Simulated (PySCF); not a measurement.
# How the method moves the HOMO and LUMO of `COC1C=C1`

C4H6O.
Z-matrix (Å and degrees, PBE0-D3(BJ)/def2-SVP geometry), rows numbered from 1:
```
C 
O   1  1.3947
C   2  1.3909  1  113.22
C   3  1.4734  2  118.12  1  -149.62
C   4  1.3044  3   64.52  2   108.37
H   1  1.1083  2  112.16  3   -57.84
H   1  1.1083  2  112.17  3    63.50
H   1  1.0993  2  108.00  3  -177.09
H   3  1.1060  2  111.80  1    62.07
H   4  1.0879  3  145.76  5  -178.15
H   5  1.0878  3  147.67  4   178.25
```

Basis pcSseg-2 throughout (PySCF), one geometry. Isolated species at its PBE0-D3(BJ)/def2-SVP geometry (one conformer only).

Task: How do the orbital energies, the gap and the dipole change with the method?

Result: 
| method | kind | HOMO (eV) | LUMO (eV) | gap (eV) | μ (D) | SCF cycles |
| --- | --- | --- | --- | --- | --- | --- |
| BLYP | GGA | -5.67 | -1.11 | 4.56 | 1.20 | 16 |
| OPBE | GGA | -5.72 | -1.10 | 4.63 | 1.16 | 16 |
| PBE | GGA | -5.76 | -1.24 | 4.51 | 1.19 | 16 |
| B97-D | GGA | -5.78 | -1.11 | 4.67 | 1.19 | 15 |
| BP86 | GGA | -5.86 | -1.30 | 4.56 | 1.20 | 16 |
| LDA | LDA | -5.88 | -1.50 | 4.39 | 1.24 | 15 |
| KT2 | GGA | -5.90 | -1.19 | 4.71 | 1.19 | 15 |
| KT3 | GGA | -5.92 | -1.15 | 4.77 | 1.18 | 16 |
| B97-2 | global hybrid | -6.99 | -0.19 | 6.79 | 1.26 | 13 |
| B3LYP | global hybrid | -7.03 | -0.42 | 6.61 | 1.27 | 15 |
| PBE0 | global hybrid | -7.26 | -0.16 | 7.10 | 1.27 | 14 |
| mPW1PW91 | global hybrid | -7.29 | -0.16 | 7.13 | 1.27 | 13 |
| CAM-B3LYP | range-separated hybrid | -8.68 | 0.97 | 9.65 | 1.32 | 13 |
| BHandHLYP | global hybrid | -8.68 | 0.94 | 9.62 | 1.35 | 12 |
| wB97X-D | range-separated hybrid | -9.14 | 1.70 | 10.84 | 1.30 | 13 |
| LC-wPBE | range-separated hybrid | -9.97 | 2.20 | 12.17 | 1.35 | 13 |
| HF | Hartree–Fock | -10.34 | 2.79 | 13.12 | 1.39 | 10 |

The HOMO spans 4.67 eV, from BLYP down to HF, and the gap runs from 4.39 eV (LDA) to 13.12 eV (HF). Over the methods BLYP (0 %), OPBE (0 %), PBE (0 %), B97-D (0 %), BP86 (0 %), LDA (0 %), KT2 (0 %), KT3 (0 %), B97-2 (21 %), B3LYP (20 %), PBE0 (25 %), mPW1PW91 (25 %), BHandHLYP (50 %), HF (100 %), a straight line through the gap against the share of exact exchange rises by 0.88 eV for each 10 % (correlation coefficient 0.995). The dipole ranges from 1.16 D (OPBE) to 1.39 D (HF). This basis has no diffuse functions.

The vertical ΔSCF ionisation energy at PBE0/def2-SVPD is 9.47 eV; −ε(HOMO) comes closest to it with wB97X-D (9.14 eV).

Run times: 17 timed runs behind this (inputs of 11 atoms) needed 12 to 62 s of wall time each (median 35 s), on one thread (processor not recorded). Among them: HF/pcSseg-2 NMR shielding, 12 s; B3LYP/pcSseg-2 NMR shielding, 24 s; LDA/pcSseg-2 NMR shielding, 30 s; KT2/pcSseg-2 NMR shielding, 36 s; BP86/pcSseg-2 NMR shielding, 38 s; TDDFT PBE0/def2-SVPD, 62 s. The times give a sense of scale, and aren't a controlled comparison.
